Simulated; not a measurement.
Program: an electronic-structure code. Geometries: PBE0-D4/def2-TZVP. ΔE: electronic, gas phase. CCSD(T)/CBS is the MP2 limit (def2-TZVPP, def2-QZVPP) plus CCSD(T) − MP2 in def2-TZVPP, frozen cores. This one scheme is used for every species. Double bonds are as drawn, so ΔE can hold a change between cis and trans. Functionals use def2-TZVPP. Each species was taken in one conformer, which may not be the lowest.

Consider the hydrogenolysis of a C–F bond: `C/C=C/C(F)F` + H₂ → `C/C=C/CF` + H–F.

```csv
level,ΔE (kcal/mol)
PBE-QIDH,-15.2
BLYP,-12.6
HF/def2-SVP,-12.4
CCSD(T)/def2-TZVPP,-14.6
```

What does CCSD(T)/CBS give? (An estimate is asked.)

Computed: -15.8 kcal/mol. The listed levels differ from it by 0.6, 3.2, 3.4, 1.2 kcal/mol.

Largest T1 diagnostic among the species: 0.011.

At CCSD(T), def2-SVP lies +5.0 kcal/mol from the extrapolated value and def2-TZVPP +1.1 kcal/mol. Leaving LDA and LC-ωPBE aside and taking each functional with its dispersion term where it has one, the values, not all of them listed here, spread over 3.6 kcal/mol, from PBE-QIDH to r2SCAN-D4. LDA lies +1.6 kcal/mol from PBE without D4.

CCSD(T)/CBS has its own doubt, a few kJ/mol and more with outer-core shells, so smaller differences from it don't rank the levels.

Wall-clock times of runs on species here (2 to 12 atoms): CCSD(T)/def2-QZVPP single point (2 runs), 0.15 to 0.75 s each on 2 threads; CCSD(T)/def2-TZVPP single point (4 runs), 0.1 s to 5.3 min each on 2 to 4 threads. The processor was Arm Neoverse V1 (where recorded). Some hosts were shared, and the program was a development build.
